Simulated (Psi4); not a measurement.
# SiO2 (silicon dioxide molecule): M06-2X/cc-pVTZ

Aim: the energy change on altering one bond length of SiO2 (silicon dioxide molecule) at M06-2X/cc-pVTZ, from 2 runs. 

Program for the calculation: Psi4 1.11.

3 further runs of the same task are left out: 2 that didn't finish, 1 set aside as unsound or not needed.

## Step 1: The system as given

SiO2 has 3 atoms, charge 0, and is taken as a singlet. SMILES: `O=[Si]=O`. Geometry: relaxed at PBE0-D4/def2-TZVP.

Bond lengths: O1–Si2 1.506 Å, Si2–O3 1.506 Å. Angles: O1–Si2–O3 180.0°.

## Step 2: Energy and forces at M06-2X/cc-pVTZ

o2si.xyz

```xyz
3
O2Si
O      0.697730     1.229600     0.518760
Si    -0.000010     0.000000     0.000000
O     -0.697730    -1.229610    -0.518760
```

calc.py

```python
import psi4

psi4.set_memory('2200 MB')
psi4.set_num_threads(1)
psi4.set_output_file('o2si.out', False)

with open('o2si.xyz') as f:
    atoms = ''.join(f.readlines()[2:])
mol = psi4.geometry('0 1\n' + atoms + 'symmetry c1')

psi4.set_options({
    'basis': 'cc-pVTZ',
    'puream': True,
    'e_convergence': 1e-09,
    'd_convergence': 1e-08,
    'scf_type': 'pk',
    'dft_radial_points': 99,
    'dft_spherical_points': 590,
})

e_tot, wfn = psi4.gradient('m06-2x', return_wfn=True)
psi4.oeprop(wfn, 'WIBERG_LOWDIN_INDICES', 'DIPOLE', 'LOWDIN_CHARGES', title='M06-2X')
print('gradient / Eh bohr^-1')
print(e_tot.np.round(6))
print(f'energy = {wfn.energy():.10f} Eh')
for k, v in sorted(psi4.core.scalar_variables().items()):
    print(f'{k:45s} {v:18.10f}')
```

The run is started by

```bash
$ python calc.py
```

o2si.out:

```text
[...]
  Running in c1 symmetry.
[...]
  Nuclear repulsion =   89.956438948079580
[...]
  Multiplicity = 1
[...]
  Nalpha       = 15
  Nbeta        = 15
[...]
    Number of basis functions: 94
[...]
   @RKS iter   1:  -439.62219906008511   -5.02472e-01   9.75139e-03 ADIIS/DIIS
[...]
   @RKS iter  11:  -439.94166299146468   -7.84439e-12   5.97964e-09 DIIS
[...]
    Orbital Energies [Eh]
    ---------------------
    Doubly Occupied:
       1A    -67.116583     2A    -19.649409     3A    -19.649401
       4A     -5.643912     5A     -3.955709     6A     -3.955709
       7A     -3.949257     8A     -1.114518     9A     -1.089937
      10A     -0.548088    11A     -0.471556    12A     -0.463288
      13A     -0.463288    14A     -0.421090    15A     -0.421090
[...]
  @RKS Final Energy:  -439.94166299146468
   => Energetics <=
    Nuclear Repulsion Energy =             89.9564389480795796
    One-Electron Energy =                -787.0525025015401752
    Two-Electron Energy =                 275.3276997717049994
    DFT Exchange-Correlation Energy =     -18.1732992097091319
    Empirical Dispersion Energy =           0.0000000000000000
    VV10 Nonlocal Energy =                  0.0000000000000000
    Total Energy =                       -439.9416629914646819
[...]
  -Total Gradient:
     Atom            X                  Y                   Z
    ------   -----------------  -----------------  -----------------
       1        0.000000586308     0.000000010612     0.000779608740
       2       -0.000001169646    -0.000000021171    -0.000001299207
       3        0.000000597852     0.000000010822    -0.000778310201
[...]
 Multipole Moments:
 ------------------------------------------------------------------------------------
     Multipole            Electronic (a.u.)      Nuclear  (a.u.)        Total (a.u.)
 ------------------------------------------------------------------------------------
 L = 1.  Multiply by 2.5417464519 to convert [e a0] to [Debye]
 Dipole X            :         -0.0000251           -0.0000001           -0.0000252
 Dipole Y            :         -0.0000005           -0.0000000           -0.0000005
 Dipole Z            :         -0.0000013           -0.0000000           -0.0000013
 Magnitude           :                                                    0.0000252
[...]
```

On the terminal:

```text
gradient / Eh bohr^-1
[[ 1.00e-06  0.00e+00  7.80e-04]
 [-1.00e-06 -0.00e+00 -1.00e-06]
 [ 1.00e-06  0.00e+00 -7.78e-04]]
energy = -439.9416629915 Eh
CURRENT ENERGY                                   -439.9416629915
CURRENT REFERENCE ENERGY                         -439.9416629915
DD SOLVATION ENERGY                                 0.0000000000
DFT FUNCTIONAL TOTAL ENERGY                      -439.9416629915
DFT TOTAL ENERGY                                 -439.9416629915
DFT VV10 ENERGY                                     0.0000000000
DFT XC ENERGY                                     -18.1732992097
GRID ELECTRONS ALPHA                               15.0000000266
GRID ELECTRONS BETA                                15.0000000266
GRID ELECTRONS TOTAL                               30.0000000532
NUCLEAR REPULSION ENERGY                           89.9564389481
ONE-ELECTRON ENERGY                              -787.0525025015
PCM POLARIZATION ENERGY                             0.0000000000
PE ENERGY                                           0.0000000000
SCF ITERATION ENERGY                             -439.9416629915
SCF ITERATIONS                                     11.0000000000
SCF TOTAL ENERGY                                 -439.9416629915
TWO-ELECTRON ENERGY                               275.3276997717
XC GRID RADIAL POINTS                              99.0000000000
XC GRID SPHERICAL POINTS                          590.0000000000
XC GRID TOTAL POINTS                           167486.0000000000
```

Wall time 57 s (1 thread of Intel Xeon at 2.50GHz (Skylake/Cascade Lake), shared host); peak memory 1.5 GiB.

## Step 3: The distorted shape, same level

o2si.xyz

```xyz
3
O2Si
O      0.907039     1.598457     0.674378
Si    -0.000010     0.000000     0.000000
O     -0.697730    -1.229610    -0.518760
```

o2si.py

```python
import psi4

psi4.set_memory(2200000000)
psi4.set_num_threads(1)
psi4.set_output_file('run.log', False)

with open('o2si.xyz') as f:
    atoms = ''.join(f.readlines()[2:])
geom = psi4.geometry('0 1\n' + atoms + 'symmetry c1')

options = {'basis': 'cc-pVTZ', 'puream': True, 'e_convergence': 1e-09, 'd_convergence': 1e-08, 'scf_type': 'pk', 'dft_radial_points': 99, 'dft_spherical_points': 590}
psi4.set_options(options)

E, wfn = psi4.gradient("m06-2x", return_wfn=True)
print('gradient / Eh bohr^-1')
print(E.np.round(6))
print(f'energy = {wfn.energy():.10f} Eh')
```

The run is started by

```bash
$ python o2si.py
```

run.log:

```text
[...]
  Running in c1 symmetry.
[...]
  Nuclear repulsion =   79.408136821326877
[...]
  Multiplicity = 1
[...]
  Nalpha       = 15
  Nbeta        = 15
[...]
    Number of basis functions: 94
[...]
   @RKS iter   1:  -439.44325356407603   -6.84491e-01   1.00267e-02 ADIIS/DIIS
[...]
   @RKS iter  13:  -439.83922771275434   -1.01181e-11   8.01616e-09 DIIS
[...]
    Orbital Energies [Eh]
    ---------------------
    Doubly Occupied:
       1A    -67.166118     2A    -19.672611     3A    -19.669282
       4A     -5.682129     5A     -3.993500     6A     -3.993500
       7A     -3.986331     8A     -1.119500     9A     -1.023817
      10A     -0.560904    11A     -0.460821    12A     -0.460821
      13A     -0.446501    14A     -0.386329    15A     -0.386329
[...]
  @RKS Final Energy:  -439.83922771275434
   => Energetics <=
    Nuclear Repulsion Energy =             79.4081368213268775
    One-Electron Energy =                -765.6563208810002834
    Two-Electron Energy =                 264.4906518070921493
    DFT Exchange-Correlation Energy =     -18.0816954601731652
    Empirical Dispersion Energy =           0.0000000000000000
    VV10 Nonlocal Energy =                  0.0000000000000000
    Total Energy =                       -439.8392277127543366
[...]
 Multipole Moments:
 ------------------------------------------------------------------------------------
     Multipole            Electronic (a.u.)      Nuclear  (a.u.)        Total (a.u.)
 ------------------------------------------------------------------------------------
 L = 1.  Multiply by 2.5417464519 to convert [e a0] to [Debye]
 Dipole X            :         -0.0000211           -0.0000001           -0.0000212
 Dipole Y            :         -0.0000006           -0.0000000           -0.0000006
 Dipole Z            :         -0.3316422           -0.0016143           -0.3332565
 Magnitude           :                                                    0.3332565
[...]
  -Total Gradient:
     Atom            X                  Y                   Z
    ------   -----------------  -----------------  -----------------
       1        0.000000254199     0.000000007103     0.149554336265
       2       -0.000000677342    -0.000000018929    -0.143706990389
       3        0.000000430603     0.000000012035    -0.006086708872
[...]
```

The script printed:

```text
gradient / Eh bohr^-1
[[ 0.00000e+00  0.00000e+00  1.49554e-01]
 [-1.00000e-06 -0.00000e+00 -1.43707e-01]
 [ 0.00000e+00  0.00000e+00 -6.08700e-03]]
energy = -439.8392277128 Eh
```

It took 58 s on 1 thread of Intel Xeon at 2.50GHz (Skylake/Cascade Lake), shared host; peak memory 1.5 GiB.

## Step 4: What came out

At M06-2X/cc-pVTZ:

| quantity | value |
| --- | --- |
| first shape: total energy | -439.94166 Eh |
| first shape: dipole moment | 0.00 D |
| first shape: HOMO energy | -11.46 eV |
| first shape: LUMO energy | -2.32 eV |
| first shape: HOMO–LUMO gap | 9.14 eV |
| first shape: largest force on an atom | 0.040 eV/Å |
| distorted shape: total energy | -439.83923 Eh |
| distorted shape: dipole moment | 0.85 D |
| distorted shape: HOMO energy | -10.51 eV |
| distorted shape: LUMO energy | -3.46 eV |
| distorted shape: HOMO–LUMO gap | 7.05 eV |
| distorted shape: largest force on an atom | 7.690 eV/Å |
| energy change with the O1–Si2 bond stretched from 1.506 to 1.958 Å | 2.787 eV |

With the O1–Si2 bond stretched from 1.506 to 1.958 Å the energy rises by 2.79 eV (64 kcal/mol). The first shape isn't relaxed at this level, so the change isn't measured from a minimum.
